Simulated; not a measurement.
Reaction: HOCl (SMILES OCl) → OCl (SMILES [O]Cl, doublet) + H (doublet) (the H-O bond breaks)
Each species at its own B3LYP-D3(BJ)/def2-TZVP minimum.

Total energies in hartree. Open shells are spin-unrestricted; no spin-orbit coupling. Correlated methods leave the cores frozen. No relativity. Where a partner has so few electrons that a lower coupled-cluster level is exact, that level stands in.

```tsv
species	HF/cc-pV(T+d)Z	CCSD(T)/cc-pV(T+d)Z	HF/cc-pV(Q+d)Z	CCSD(T)/cc-pV(Q+d)Z	CCSDT(Q)/cc-pV(T+d)Z
1: HOCl (SMILES ClO)	-534.92059	-535.39768	-534.93096	-535.44656	-535.39929
2: OCl (SMILES Cl[O], doublet)	-534.30577	-534.73849	-534.31608	-534.78559	-534.74092
3: H (doublet)	-0.49981	-0.49981	-0.49995	-0.49995	-0.49981
```

Task: Work out the bond dissociation energy (enthalpy at 298 K, B3LYP-D3(BJ) rigid-rotor harmonic-oscillator terms) in kcal/mol: take Hartree-Fock from cc-pV(Q+d)Z, extrapolate the CCSD(T) correlation energy as X^-3 (X = 3, 4), and add CCSDT(Q) - CCSD(T) in cc-pV(T+d)Z. The further terms named in the bracket sum to -0.00930 hartree. 1 hartree = 627.51 kcal/mol.

Result: 
Species 1: correlation (64·(-0.51560) - 27·(-0.47709))/37 = -0.54370; step -0.00161; E1 = -534.93096 + (-0.54370) + (-0.00161) = -535.47627
Species 2: correlation (64·(-0.46951) - 27·(-0.43272))/37 = -0.49636; step -0.00243; E2 = -534.31608 + (-0.49636) + (-0.00243) = -534.81487
Species 3: correlation (64·(0.00000) - 27·(0.00000))/37 = 0.00000; step +0.00000; E3 = -0.49995 + (0.00000) + (+0.00000) = -0.49995
-1·E1 +1·E2 +1·E3 -0.00930 = 0.15215 hartree = 95.5 kcal/mol.
